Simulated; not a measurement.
Born–Oppenheimer molecular dynamics of BF₂H (4 atoms, charge 0, multiplicity 1). It starts at the highest image of a converged band. Of that band: Neighbouring images differ by up to 1.4 eV, so the band resolves the path poorly. A vibrational analysis at the climbing image gives one clearly imaginary mode, 940i cm⁻¹: a first-order saddle point.

Computed with RKS PBE-D4/cc-pVDZ.

```yaml
ensemble: NVE (velocity Verlet)
time_step: 0.5 fs
steps_asked: 200
starting_velocities_drawn_for: 100 K
seed: 7407
```

First frame:

```xyz
4
Properties=species:S:1:pos:R:3
B -0.343 0.000 0.353
H 0.872 0.000 1.018
F 1.530 0.000 0.076
F -0.935 0.000 -0.798
```

Task: How far do the bonds stretch over the last three quarters of this one trajectory? (Pairs bonded in most of those frames.)

Result: 
```csv
bond,mean (Å),spread (Å),shortest,longest
B1–F4,1.291,0.010,1.28,1.31
H2–F3,0.948,0.021,0.91,1.00
```

Mean temperature of the second half: 403 K. The conserved energy stayed within 0.074 meV per atom of its start (net change -0.033 meV per atom), so the integration is sound. The kinetic energy rose, since the run started high on the potential surface and went downhill. It ends in pieces (BF + FH), so much of that is their flight and rotation, not heat. A run of 0.1 ps of so small a system gives no equilibrium averages. The orbitals stay closed-shell, which can raise the energy where a bond breaks towards radicals; this wasn't checked here.

Run time: 2.4 min on 1 thread of Intel(R) Xeon(R) Platinum 8259CL CPU @ 2.50GHz (Skylake/Cascade Lake) (shared host), peak memory 0.1 GiB.
